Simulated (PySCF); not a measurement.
Gas-phase reaction: H₂CSiH₂ + C₄H₆ (cyclic) = CH₃SiH₃ + 4 CH

Computed with PySCF (xtb for GFN2) and rigid-rotor harmonic-oscillator thermochemistry at 1 bar. † marks an energy on the PBE0/def2-TZVP geometry and frequencies; other levels use their own. 6-31G* has spherical d functions here. Open shells (unrestricted): CH (multiplicity 2, electronic degeneracy 4); the rest are closed-shell singlets. GFN2 has no spin-polarisation term. Spin-orbit splitting is ignored; it lowers the true energy and changes the entropy of CH. B3LYP is the form with VWN-RPA correlation. H₂CSiH₂: computed as isolated molecules; such fragments, hydroxides, amides, oligomers or adducts are transient or little studied in the gas. The harmonic model lacks anharmonicity and excited electronic states, which grow with temperature; levels with a mode under 35 cm⁻¹ are left out. Internal rotation in CH₃SiH₃ is treated as a harmonic vibration of one conformer, which makes the entropy rough. Warning, spin contamination: CH (B3LYP/def2-TZVP†, PBE/def2-SVP, PBE/def2-TZVP†, PBE0/def2-QZVP†, PBE0/def2-SVP†, PBE0/def2-TZVP, ωB97X-V/def2-TZVP†).

```
level               ΔE electronic, kJ  ΔH°(298 K), kJ  ΔS°(298 K), J/K  ΔG°(800 K), kJ
------------------  -----------------  --------------  ---------------  --------------
B3LYP/6-31G*                     2075            1993              480            1597
B3LYP/def2-TZVP†                 2035            1954              480            1559
GFN2-xTB                         2495            2417              477            2024
PBE/def2-SVP                     2251            2173              479            1779
PBE/def2-TZVP†                   2196            2115              480            1719
PBE0/def2-QZVP†                  2142            2061              480            1666
PBE0/def2-SVP†                   2195            2114              480            1719
PBE0/def2-TZVP                   2143            2062              480            1667
ωB97X-V/def2-TZVP†               2075            1994              480            1599
```
ΔH° is lowest at B3LYP/def2-TZVP† and highest at GFN2-xTB. No reference value is set beside these.
